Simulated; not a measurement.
The first iterations of a band of BH2N (4 atoms, charge 0, multiplicity 1).

The calculation used RKS PBE-D4/def2-SVP.

| Item | Value |
| --- | --- |
| movable images | 5 |
| climbing image | yes |
| spring | 5.0 eV/Å² |
| optimiser | quadratic models (default) |
| start path | through a guess of the saddle point |
| force threshold | 0.05 eV/Å |
| iteration limit | 60 |
| end points | relaxed |

Image 0:

```xyz
4
Properties=species:S:1:pos:R:3
B -0.402 -0.417 0.011
N 0.462 0.486 -0.009
H -1.227 -1.272 0.034
H 1.167 1.203 -0.037
```

Image 6:

```xyz
4
Properties=species:S:1:pos:R:3
B -1.000 0.540 0.662
N 0.052 -0.028 -0.035
H 0.020 -0.985 -0.405
H 0.928 0.474 -0.222
```

| iteration | highest image above the first end (eV) | largest band force component (eV/Å) |
| --- | --- | --- |
| 1 | 3.330 | 10.355 |
| 2 | 2.821 | 2.051 |
| 3 | 2.953 | 1.557 |

**Question.** Does the band converge within its limit, and where does its top end?

**Answer.** The run converged. It ended after 10 iterations with the highest image 2.918 eV above the first end. A vibrational analysis at the climbing image gives one clearly imaginary mode, 1357i cm⁻¹: a first-order saddle point. The orbitals stay closed-shell, which can raise the energy where a bond breaks towards radicals; this wasn't checked here.

The run took 2.1 min on 1 thread of Intel(R) Xeon(R) Processor @ 2.50GHz (Skylake/Cascade Lake), with other jobs on the host, peak memory 0.093 GiB.
